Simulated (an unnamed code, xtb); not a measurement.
Breaking the Si1–Si2 bond in Si2H6 (SMILES [SiH3][SiH3]) (multiplicity 1 held, fragments rigid). Energies count from the point at 2.344 Å.
Geometry at that point (charge 0, multiplicity 1):
```xyz
8

Si    -1.168     0.095    -0.015
Si     1.168    -0.095     0.015
H     -1.748    -0.843    -1.007
H     -1.567     1.477    -0.380
H     -1.727    -0.222     1.322
H      1.567    -1.477     0.380
H      1.748     0.843     1.007
H      1.727     0.222    -1.322
```

R- and RO- levels are restricted; in cc, def2 and unpolarised 6-31G sets they are followed outwards from rest. Active spaces are followed from a long bond inwards. Curves can end on different states.

Correlated levels freeze the cores.

The values were computed with the unnamed code (Gaussian orbitals); xtb for the GFN methods. Each number belongs to the level named beside it. The GFN methods have no spin term and hold the electronic entropy of 300 K.

Energies in kcal/mol.

| R (Å) | GFN2-xTB | R-MP2/cc-pV(T+d)Z | R-CCSD(T)/cc-pV(T+d)Z | SC-NEVPT2 on CASSCF(2,2)/cc-pV(T+d)Z | FIC-MRCISD on CASSCF(2,2)/cc-pV(T+d)Z | FIC-MRCISD+Q on CASSCF(2,2)/cc-pV(T+d)Z |
|---|---|---|---|---|---|---|
| 1.875 | 90.7 | 52.6 | 52.5 | 52.5 | 53.3 | 52.8 |
| 2.110 | 9.7 | 9.7 | 9.7 | 9.5 | 9.9 | 9.9 |
| 2.344 | 0.0 | 0.0 | 0.0 | 0.0 | 0.0 | 0.0 |
| 2.579 | 6.0 | 5.4 | 5.1 | 4.3 | 4.7 | 5.0 |
| 2.813 | 15.6 | 17.0 | 16.3 | 14.8 | 15.5 | 16.1 |
| 3.165 | 32.0 | 37.5 | 35.4 | 33.1 | 34.1 | 35.0 |
| 3.516 | 47.3 | 56.6 | 52.2 | 49.1 | 50.1 | 51.3 |
| 4.103 | 64.9 | 80.8 | 69.8 | 65.7 | 66.6 | 68.1 |
| 4.689 | 72.9 | 94.8 | 75.7 | 72.1 | 72.8 | 74.5 |
| 5.392 | 75.2 | 100.2 | 75.2 | 74.2 | 74.8 | 76.5 |
| 6.330 | 75.5 | 94.0 | 72.3 | 74.6 | 75.2 | 77.0 |
| 7.502 | 75.6 | 76.9 | 70.1 | 74.7 | 75.3 | 77.1 |

Doubts at one or more of the structures used: a restricted determinant that unrestricted orbitals would lower (R-MP2/cc-pV(T+d)Z, R-CCSD(T)/cc-pV(T+d)Z); other coupled-cluster roots lie near (R-CCSD(T)/cc-pV(T+d)Z).

The unnamed code is an electronic-structure program.
